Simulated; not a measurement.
Reaction: CH2ClF (chloro(fluoro)methane, SMILES C(F)Cl) → CH2F (SMILES [CH2]F, doublet) + Cl (doublet) (the C-Cl bond breaks)
Each species at its own B3LYP-D3(BJ)/def2-TZVP minimum.

Total energies in hartree. Open shells are spin-unrestricted; no spin-orbit coupling. Correlated methods leave the cores frozen. No relativity.

```tsv
species	HF/cc-pV(T+d)Z	CCSD(T)/cc-pV(T+d)Z	HF/cc-pV(Q+d)Z	CCSD(T)/cc-pV(Q+d)Z	CCSD(T)/cc-pV(D+d)Z	CCSDT(Q)/cc-pV(D+d)Z
1: CH2ClF (SMILES FCCl)	-598.03366	-598.69579	-598.04853	-598.76413	-598.47396	-598.47559
2: CH2F (SMILES F[CH2], doublet)	-138.46090	-138.88721	-138.47244	-138.93090	-138.74304	-138.74414
3: Cl (doublet)	-459.48556	-459.67356	-459.48916	-459.69449	-459.60403	-459.60445
```

Q: Work out the bond dissociation energy (enthalpy at 298 K, B3LYP-D3(BJ) rigid-rotor harmonic-oscillator terms) in kcal/mol: take Hartree-Fock from cc-pV(Q+d)Z, extrapolate the CCSD(T) correlation energy as X^-3 (X = 3, 4), and add CCSDT(Q) - CCSD(T) in cc-pV(D+d)Z. The further terms named in the bracket sum to -0.00430 hartree. 1 hartree = 627.51 kcal/mol.

A: 
Species 1: correlation (64·(-0.71560) - 27·(-0.66213))/37 = -0.75462; step -0.00163; E1 = -598.04853 + (-0.75462) + (-0.00163) = -598.80478
Species 2: correlation (64·(-0.45846) - 27·(-0.42631))/37 = -0.48192; step -0.00110; E2 = -138.47244 + (-0.48192) + (-0.00110) = -138.95546
Species 3: correlation (64·(-0.20533) - 27·(-0.18800))/37 = -0.21798; step -0.00042; E3 = -459.48916 + (-0.21798) + (-0.00042) = -459.70756
-1·E1 +1·E2 +1·E3 -0.00430 = 0.13746 hartree = 86.3 kcal/mol.
